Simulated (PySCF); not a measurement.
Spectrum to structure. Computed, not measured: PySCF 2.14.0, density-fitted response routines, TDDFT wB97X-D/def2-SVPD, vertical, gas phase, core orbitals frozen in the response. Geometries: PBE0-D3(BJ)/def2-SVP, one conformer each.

```tsv
state	E (eV)	f	main configurations (H = HOMO, L = LUMO)
S1	5.48	0.0018	H→L (78%), H→L+2 (12%)
S2	6.60	0.0001	H-2→L+1 (25%), H-1→L+3 (25%), H-2→L+5 (13%)
S3	6.84	0.0008	H-1→L+3 (34%), H-2→L+1 (15%), H-2→L+5 (10%)
S4	6.84	0.0027	H-2→L+3 (28%), H-1→L+1 (18%), H-1→L+5 (12%)
S5	7.47	0.022	H→L+2 (30%), H→L+4 (22%), H→L+1 (16%)
S6	7.53	0.139	H-1→L (76%)
```

Question: Which candidate is it? All have the formula C8H11N.
A. `CN(C)C1=CC=CC=C1`
B. `C#CC1CCC(=N)CC1`
C. `CCCc1ccncc1`

Answer: B. Its S1, at 5.48 eV, is the highest among the candidates; the nearest of the others has S1 at 5.12 eV. S1 is HOMO→LUMO (78%), HOMO→LUMO+2 (12%). Löwdin shares by element: HOMO nitrogen 53%, carbon 22% or more, hydrogen 8% or more (atoms not listed hold the other 17%); LUMO carbon 36% or more, nitrogen 24% (atoms not listed hold the other 40%). At the same level the other candidates give, for their lowest levels:
- `CN(C)c1ccccc1`: 4.73 eV (f 0.047); 5.45 eV (f 0.251); 5.71 eV (f 0.045); 6.57 eV (f 0.001); 6.59 eV (f 0.018); T1 3.94 eV; HOMO -7.24, LUMO 1.72 eV
- `CCCc1ccncc1`: 5.12 eV (f 0.005); 5.35 eV (f 0.000); 5.59 eV (f 0.027); 6.34 eV (f 0.001); 7.17 eV (f 0.370); T1 4.34 eV; HOMO -9.23, LUMO 1.02 eV

Orbitals of the list HOMO-3 to LUMO+2 that lie within 0.01 eV of each other are written together with a slash and their weights summed (≥ marks a lower bound); for degenerate orbitals outside that list single weights are arbitrary.
Triplets come from the Tamm–Dancoff approximation.

Timing: 3 timed runs behind this (TDDFT wB97X-D/def2-SVPD; inputs of 20 atoms) needed 86 s to 4.5 min of wall time each, on one thread of Arm Neoverse V2 (where recorded). Some hosts were shared, so the times are rough.
